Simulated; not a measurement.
Debugging a relaxed scan of one distance of CH3OS, SMILES C[S]=O (the DFT code, driven from Python).

The script, `run_relaxed_scan.py`:
```python
"""Relaxed scan of one distance in CH3OS."""

import warnings

import dft
import numpy as np

params = {
    "basis": "def2-SVP",
    "functional": "pbe0",
}

warnings.simplefilter("ignore", dft.DeckWarning)

geometry_ang = [
    ("C", (-0.2214, 0.4048, -0.1982)),
    ("S", (-0.1361, -1.106, 0.6729)),
    ("O", (1.2174, -1.6574, 0.6581)),
    ("H", (-1.2314, 0.8033, -0.1689)),
    ("H", (0.3878, 1.1794, 0.2411)),
    ("H", (0.0257, 0.3119, -1.2512)),
]
system = dft.Crystal.molecule()
for symbol, xyz in geometry_ang:
    system = system.atom(symbol, xyz)

calc = (
    system.calculation()
    .basis(gaussian=params["basis"])
    .functional(params["functional"])
    .spin("collinear", total=1)
)
symbols = [site.symbol for site in system.cartesian_sites]
pairs = [(0, 1), (0, 3), (0, 4), (0, 5), (1, 2)]
print("held (A)   E (eV)        ", "  ".join(f"{symbols[i]}{i}-{symbols[j]}{j}" for i, j in pairs))
for length in [1.0, 1.09, 1.17, 1.3, 1.47]:
    summary = calc.relax(constraints=[dft.DistanceConstraint((0, 3), at=length)], force_tolerance=0.02, max_steps=60).run(cores=2, threads=1, pin="off").report
    xyz = np.array(summary["positions_ang"])
    print(f"{length:6.2f} {summary['free_energy_ev']:14.5f}  ", "  ".join(f"{np.linalg.norm(xyz[i] - xyz[j]):.3f}" for i, j in pairs))
```

```console
$ python run_relaxed_scan.py
held (A)   E (eV)         C0-S1  C0-H3  C0-H4  C0-H5  S1-O2
Traceback (most recent call last):
  File "run_relaxed_scan.py", line 37, in <module>
    summary = calc.relax(constraints=[dft.DistanceConstraint((0, 3), at=length)], force_tolerance=0.02, max_steps=60).run(cores=2, threads=1, pin="off").report
              ~~~~~~~~~~~~~~~~~~~~~~~~~~~~~~~~~~~~~~~~~~~~~~~~~~~~~~~~~~~~~~~~~~~~~~~~~~~~~~~~~~~~~~~~~~~~~~~~~~~~~~~~~~~~~~^^^^^^^^^^^^^^^^^^^^^^^^^^^^^^^
TypeError: Calculation.run() got an unexpected keyword argument 'cores'
```

Why does it end like this?

The fault: run() has no such keyword. The change:

```diff
--- before
+++ after
@@ -36,3 +36,3 @@
 for length in [1.0, 1.09, 1.17, 1.3, 1.47]:
-    summary = calc.relax(constraints=[dft.DistanceConstraint((0, 3), at=length)], force_tolerance=0.02, max_steps=60).run(cores=2, threads=1, pin="off").report
+    summary = calc.relax(constraints=[dft.DistanceConstraint((0, 3), at=length)], force_tolerance=0.02, max_steps=60).run(threads=1, pin="off").report
     xyz = np.array(summary["positions_ang"])
```

With that change:

```console
$ python run_relaxed_scan.py
held (A)   E (eV)         C0-S1  C0-H3  C0-H4  C0-H5  S1-O2
  1.00   -13953.52196   1.810  1.000  1.099  1.099  1.519
  1.09   -13953.72676   1.809  1.090  1.100  1.100  1.519
  1.17   -13953.65636   1.806  1.170  1.100  1.100  1.519
  1.30   -13953.25990   1.802  1.300  1.099  1.099  1.519
  1.47   -13952.51115   1.797  1.470  1.099  1.099  1.520
```

Notes:
- Total energies depend on the basis set; only differences at equal settings carry meaning.
- The energies are electronic: no zero-point or thermal terms, and the basis set is short of its limit.
- The species is open-shell (spin multiplicity 2).
- The script silences the warnings on its input, which a real study should read.
- Timing: 80 s on 1 thread of Arm Neoverse V1, with other jobs on the host, peak memory 0.22 GiB.

(Lines on the test bed's own set-up are left out of the output.)
